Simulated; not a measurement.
## H5PSi, SMILES [SiH3]P: a ladder of basis sets, step by step

Computed with the program's Python interface.

Run as a notebook:

```python
import dft
```

```python
geometry_ang = [
    ("Si", [-0.64083, -0.36155, -0.39592]),
    ("P", [1.06131, -0.00912, 1.00768]),
    ("H", [-1.8255, -0.60294, 0.42634]),
    ("H", [-0.29892, -1.54433, -1.18463]),
    ("H", [-0.89051, 0.76891, -1.29366]),
    ("H", [0.66468, 1.26024, 1.38712]),
    ("H", [1.92976, 0.48879, 0.05306]),
]
geometry = dft.Crystal.molecule()
for symbol, xyz in geometry_ang:
    geometry = geometry.atom(symbol, xyz)

calculation = geometry.calculation().functional("B3LYP", dispersion="d4")
```

```python
energies = {}
for basis in ["cc-pVDZ", "cc-pVTZ"]:
    rep = calculation.basis(gaussian=basis).run().report
    size = rep["n_frozen"] + rep["n_occupied"][0] + rep["n_virtual"][0]
    energies[basis] = (rep["reference_energy_ev"] / 27.211386246, rep["free_energy_ev"] / 27.211386246)
    print(f"{basis:14s} {size:4d} orbitals  reference {energies[basis][0]:14.6f} Ha  total {energies[basis][1]:14.6f} Ha")
```

    cc-pVDZ          61 orbitals  reference    -633.874521 Ha  total    -633.881772 Ha
    cc-pVTZ         138 orbitals  reference    -633.911980 Ha  total    -633.919231 Ha

```python
last = energies["cc-pVTZ"][1]
for basis, (_, total) in energies.items():
    print(f"{basis:14s} lies {27.211386 * (total - last):9.4f} eV above cc-pVTZ")
```

    cc-pVDZ        lies    1.0193 eV above cc-pVTZ
    cc-pVTZ        lies    0.0000 eV above cc-pVTZ

Against cc-pVDZ: cc-pVTZ -37.5 mHa. The last step alone is -37.46 mHa. From the first set to the last the time grows from 1.4 to 2.2 s.

What to keep in mind:
- The settings weren't tested for convergence.
- The geometry is a force-field or estimated start, not a minimum of this method, and the last set is no limit. Much of the fall in a total is atomic energy, which cancels in bond and reaction energies.
- Total less reference energy is the dispersion correction.
- b3lyp holds the VWN-RPA fit, as in Gaussian; the form of ORCA and Turbomole is b3lyp5.
- For Al to Cl the sets with a tight d function, cc-pV(X+d)Z, are usual.
- Hardware and time: 4 s on 1 thread of Arm Neoverse V1, on a shared host, peak memory 0.27 GiB.
